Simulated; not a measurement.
System: C$_{4}$H$_{6}$, charge 0, multiplicity 1. 
Geometry from a B3LYP-D3(BJ)/def2-TZVP optimisation:
```
C
H 1 1.0762
C 1 1.4850 2 129.32
H 3 1.0762 1 129.32 2 0.00
C 1 1.4947 2 129.86 3 -81.22
H 5 1.0847 1 116.94 2 11.34
H 5 1.0895 6 114.30 1 146.14
C 1 1.4947 2 129.86 3 81.22
H 8 1.0847 1 116.94 2 -11.34
H 8 1.0895 9 114.30 3 146.14
```

Quantity: atomisation energy (electronic, to ground-state atoms), in kcal/mol. Cores are frozen in the correlated levels unless marked. Open shells are spin-unrestricted. Spin-orbit coupling is left out. No relativistic terms. The coupled-cluster limit lacks core correlation, which all-electron functionals hold. CBS(X,Y): correlation extrapolated as X^-3; Hartree-Fock from the larger set. [CCSD(T)-MP2]/basis is that difference in the basis named.

| level | program | atomisation energy (kcal/mol) | minus last row |
|---|---|---|---|
| BLYP-D4/def2-TZVPD | unnamed code + dftd4 | 978.9 | -4.8 |
| revPBE/def2-TZVPD | unnamed code | 977.0 | -6.7 |
| PBE0/def2-TZVPD | unnamed code | 997.1 | 13.4 |
| BHLYP/def2-TZVPD | unnamed code | 952.8 | -30.9 |
| HSE06-D4/def2-TZVPD | unnamed code + dftd4 | 1000.6 | 16.9 |
| B2PLYP-D3(BJ)/def2-TZVPD | unnamed code + dftd3 | 976.0 | -7.7 |
| MP2/6-31G* | unnamed code | 921.5 | -62.2 |
| CCSD(T)/6-31G | unnamed code | 844.5 | -139.2 |
| CCSD(T)/cc-pVTZ | unnamed code | 960.6 | -23.1 |
| RI-MP2/CBS(cc-pVTZ,cc-pVQZ)+[CCSD(T)-MP2]/cc-pVTZ | unnamed code | 983.7 | 0.0 |
